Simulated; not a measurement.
## Loss of HF: C3H6F → C3H5 + HF

Species: C3H6F `C[CH]CF`, doublet; C3H5 `[CH2]C=C`, doublet; HF (hydrogen fluoride), singlet. This is a balance of energies; it says nothing on the path, which may need atoms to shift.

Shapes, held fixed at every level: PBE0-D4/def2-TZVP. Flexible molecules stand in one conformer, not always the lowest. Programs: an electronic-structure code. The zero-point and thermal change to 298 K, harmonic and unscaled (PBE0-D4/def2-TZVP), is -11.7 kJ/mol.

(1) Estimate ΔH(298 K) of this reaction.

Results:

(1) B2PLYP/def2-TZVPP gives ΔH(298 K) = -5.8 kJ/mol; the levels span -5.8 to +35.1. They disagree on the sign: 5 of 7 are positive. The median of the levels is +5.5. No measured value is set beside it here. Spin contamination: C3H5 (⟨S²⟩ up to 0.95). Open shells run unrestricted. Core time is wall time times threads, on shared x86 and Arm servers, and rough.

```
               level                    kind  ΔH(298 K) (kJ/mol) core time (sum over the molecules)
    SPW92/def2-TZVPP                     LDA               +35.1                              5.4 s
   PBE-D4/def2-TZVPP                     GGA                +5.5                               10 s
r2SCAN-D4/def2-TZVPP                meta-GGA                +5.9                               19 s
 B3LYP-D4/def2-TZVPP           global hybrid                -5.3                               14 s
 BHLYP-D4/def2-TZVPP           global hybrid                +2.3                               13 s
  wB97X-V/def2-TZVPP  range-separated hybrid               +16.3                               29 s
   B2PLYP/def2-TZVPP           double hybrid                -5.8                               17 s
```

Time and hardware: 24 timed runs behind this (inputs of 2 to 10 atoms) needed 0.15 to 70 s of wall time each (median 1.9 s), on 2 to 4 threads (processor not recorded). For example: PBE-D4/def2-TZVPP single point (3 runs), 0.2 to 2.4 s each; B3LYP-D4/def2-TZVPP single point (3 runs), 0.25 to 3.1 s each; r2SCAN-D4/def2-TZVPP single point (3 runs), 0.5 to 4.9 s each; PBE0-D4/def2-TZVP vibrational analysis (3 runs), 1.2 to 70 s each. This isn't a like-for-like benchmark. The program was a development build.
